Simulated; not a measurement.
# Molecular dynamics of C4H11NO

The input (input.yaml):

```yaml
crystal:
  periodic: [false, false, false]
  atoms:
    - { symbol: C, position_ang: [-0.085598, -2.17456, -0.378099] }
    - { symbol: C, position_ang: [0.978606, -1.111693, -0.037227] }
    - { symbol: C, position_ang: [0.366907, 0.207285, 0.532506] }
    - { symbol: O, position_ang: [1.364585, 1.043365, 1.156866] }
    - { symbol: "N", position_ang: [-0.273865, 0.985968, -0.580294] }
    - { symbol: C, position_ang: [-1.141192, 2.064923, -0.018742] }
    - { symbol: H, position_ang: [0.394363, -3.094944, -0.715815] }
    - { symbol: H, position_ang: [-0.750342, -1.831115, -1.173335] }
    - { symbol: H, position_ang: [-0.691819, -2.406917, 0.500076] }
    - { symbol: H, position_ang: [1.566145, -0.870361, -0.92842] }
    - { symbol: H, position_ang: [1.663176, -1.511097, 0.717394] }
    - { symbol: H, position_ang: [-0.348993, -0.047407, 1.340149] }
    - { symbol: H, position_ang: [1.891214, 1.36272, 0.357436] }
    - { symbol: H, position_ang: [-0.902352, 0.327621, -1.092961] }
    - { symbol: H, position_ang: [-1.578827, 2.638504, -0.841738] }
    - { symbol: H, position_ang: [-1.953666, 1.685563, 0.618448] }
    - { symbol: H, position_ang: [-0.517243, 2.731945, 0.583957] }
basis:
  gaussian: { orbitals: STO-3G }
hamiltonian:
  xc: { name: BHLYP }
  dispersion: d4
md:
  timestep: 0.5
  n_steps: 166
  ensemble: nvt_langevin
  temperature: 400.0
  initial_velocities: maxwell_boltzmann
  seed: 682578
  friction: 0.005
scf:
  lower_state_search: "off"
```

Launched with:

```bash
$ dft run input.yaml --threads 1 --pin off --max-ram 2048MiB --backend cpu --events-out ev --progress --plain --runs-dir out
```

It starts from a relaxed structure.

Output, in part (step lines, the closing report, with atoms numbered from 0):

```
md step     0: t =     0.00 fs  T =   376.5 K  F+E_penalty+E_count = -7761.01047697 eV  E_kin = 0.827264 eV  (12 SCF iters)
[... lines left out ...]
Total energy: -7760.70457149 eV, -285.2006326079 hartree
Atom 0 at     0.044346    -2.155378    -0.451756 Å, force    -0.830268    -0.224883     0.154363 eV/Å
Atom 1 at     1.021183    -0.979704    -0.404569 Å, force     0.107996     0.077558    -0.795730 eV/Å
Atom 2 at     0.471034     0.166092     0.462566 Å, force    -0.686659     1.289890     0.526053 eV/Å
Atom 3 at     1.459598     0.793377     1.314273 Å, force     0.563188     0.573523    -0.660089 eV/Å
Atom 4 at    -0.014543     1.265069    -0.465276 Å, force    -1.433444    -0.957087    -0.364006 eV/Å
Atom 5 at    -0.791573     2.289937     0.288150 Å, force    -1.292110     0.834417     0.360478 eV/Å
Atom 6 at     0.399430    -2.922320    -1.104673 Å, force     0.315607    -0.551673    -1.069385 eV/Å
Atom 7 at    -0.978526    -1.867392    -0.765879 Å, force     0.778655     0.055125     0.060566 eV/Å
Atom 8 at    -0.047901    -2.663213     0.495638 Å, force    -0.061452     0.179640     0.822880 eV/Å
Atom 9 at     1.217952    -0.640313    -1.438829 Å, force    -0.090631     0.099648     0.573097 eV/Å
Atom 10 at     1.979398    -1.228525     0.038776 Å, force     0.307218    -0.673238     0.030280 eV/Å
Atom 11 at    -0.316475    -0.243516     1.158280 Å, force     0.418769     0.422118    -0.515150 eV/Å
Atom 12 at     1.883299     1.463937     0.654162 Å, force    -0.354729    -0.855617     0.732019 eV/Å
Atom 13 at    -0.781192     0.811974    -1.056546 Å, force     0.974098     0.171641     0.171316 eV/Å
Atom 14 at    -1.243054     3.001203    -0.443118 Å, force     0.410702    -0.534081     0.531372 eV/Å
Atom 15 at    -1.623442     1.882223     0.917180 Å, force     0.590621     0.075148    -0.549276 eV/Å
Atom 16 at    -0.149992     2.858142     0.963048 Å, force     0.282438     0.017868    -0.008788 eV/Å
Dipole moment:    -0.266154    -0.074297    -0.164922 e Å
```

The steps, from the saved trajectory:

```json
{"time (fs)": "0", "T (K)": "376", "potential energy less start (eV)": "0.000"}
{"time (fs)": "2.5", "T (K)": "236", "potential energy less start (eV)": "0.280"}
{"time (fs)": "5", "T (K)": "186", "potential energy less start (eV)": "0.388"}
{"time (fs)": "7.5", "T (K)": "155", "potential energy less start (eV)": "0.436"}
{"time (fs)": "10", "T (K)": "205", "potential energy less start (eV)": "0.271"}
{"time (fs)": "12.5", "T (K)": "206", "potential energy less start (eV)": "0.302"}
{"time (fs)": "15", "T (K)": "188", "potential energy less start (eV)": "0.306"}
{"time (fs)": "17.5", "T (K)": "195", "potential energy less start (eV)": "0.315"}
{"time (fs)": "20", "T (K)": "192", "potential energy less start (eV)": "0.322"}
{"time (fs)": "22.5", "T (K)": "136", "potential energy less start (eV)": "0.450"}
{"time (fs)": "25", "T (K)": "161", "potential energy less start (eV)": "0.416"}
{"time (fs)": "27.5", "T (K)": "158", "potential energy less start (eV)": "0.425"}
{"time (fs)": "30", "T (K)": "173", "potential energy less start (eV)": "0.390"}
{"time (fs)": "32.5", "T (K)": "157", "potential energy less start (eV)": "0.448"}
{"time (fs)": "35", "T (K)": "185", "potential energy less start (eV)": "0.395"}
{"time (fs)": "37.5", "T (K)": "204", "potential energy less start (eV)": "0.396"}
{"time (fs)": "40", "T (K)": "209", "potential energy less start (eV)": "0.370"}
{"time (fs)": "42.5", "T (K)": "183", "potential energy less start (eV)": "0.427"}
{"time (fs)": "45", "T (K)": "246", "potential energy less start (eV)": "0.368"}
{"time (fs)": "47.5", "T (K)": "214", "potential energy less start (eV)": "0.463"}
{"time (fs)": "50", "T (K)": "243", "potential energy less start (eV)": "0.438"}
{"time (fs)": "52.5", "T (K)": "261", "potential energy less start (eV)": "0.427"}
{"time (fs)": "55", "T (K)": "307", "potential energy less start (eV)": "0.286"}
{"time (fs)": "57.5", "T (K)": "257", "potential energy less start (eV)": "0.426"}
{"time (fs)": "60", "T (K)": "253", "potential energy less start (eV)": "0.446"}
{"time (fs)": "62.5", "T (K)": "201", "potential energy less start (eV)": "0.581"}
{"time (fs)": "65", "T (K)": "265", "potential energy less start (eV)": "0.481"}
{"time (fs)": "67.5", "T (K)": "263", "potential energy less start (eV)": "0.488"}
{"time (fs)": "70", "T (K)": "302", "potential energy less start (eV)": "0.419"}
{"time (fs)": "72.5", "T (K)": "265", "potential energy less start (eV)": "0.467"}
{"time (fs)": "75", "T (K)": "213", "potential energy less start (eV)": "0.581"}
{"time (fs)": "77.5", "T (K)": "207", "potential energy less start (eV)": "0.583"}
{"time (fs)": "80", "T (K)": "265", "potential energy less start (eV)": "0.532"}
{"time (fs)": "82.5", "T (K)": "361", "potential energy less start (eV)": "0.322"}
```

The run went to its last step. The mean temperature of the second half is 37 % below the set value. A run of 0.083 ps of so small a system gives no equilibrium averages. Limits of this set-up: minimal basis.

The same pairs are bonded in the first frame and the last. Pairs count as bonded within 1.25 times the sum of covalent radii (0.12 Å more for H–H).

Last frame:

```xyz
17
Properties=species:S:1:pos:R:3
C 0.044 -2.155 -0.452
C 1.021 -0.980 -0.405
C 0.471 0.166 0.463
O 1.460 0.793 1.314
N -0.015 1.265 -0.465
C -0.792 2.290 0.288
H 0.399 -2.922 -1.105
H -0.979 -1.867 -0.766
H -0.048 -2.663 0.496
H 1.218 -0.640 -1.439
H 1.979 -1.228 0.039
H -0.317 -0.243 1.158
H 1.883 1.464 0.654
H -0.781 0.812 -1.056
H -1.243 3.001 -0.443
H -1.623 1.882 0.917
H -0.150 2.858 0.963
```

The run took 8.3 min on 1 thread of Arm Neoverse V1, on a shared host, peak memory 0.096 GiB.
